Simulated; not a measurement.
Job for the program: R-wB97X-V/def2-TZVPPD on H2S (SMILES S) with ghost functions, monomers drawn apart or pushed together. Files ending in .json are basis or fitting sets from the Basis Set Exchange.

Input:
```yaml
crystal:
  periodic: [false, false, false]
  atoms:
    - {symbol: S, position_ang: [-0.78622671, -0.34658651, 2.50515270]}
    - {symbol: H, position_ang: [-0.36950914, 0.76131851, 3.14196332]}
    - {symbol: H, position_ang: [0.07375282, -1.13527769, 3.17222653]}
basis:
  gaussian:
    orbitals: def2-TZVPPD.json
    ghost_atoms:
      - {symbol: Ga, position_ang: [0.52763441, -0.06951020, 0.52020423]}
      - {symbol: H, position_ang: [-0.34623003, 1.11318635, -0.04265977]}
      - {symbol: H, position_ang: [0.27361942, -1.53352575, -0.00071565]}
      - {symbol: H, position_ang: [1.89118691, 0.26122241, 1.23783558]}
hamiltonian:
  xc: {name: wB97X-V}
scf: {lower_state_search: off}
```

### Question
Give the final energy of this run.

### Answer
-399.3437 hartree.

### Question
How many basis functions does it have, and what does it roughly cost on one machine?

### Answer
190 functions; about 7 core-seconds (a rough figure).
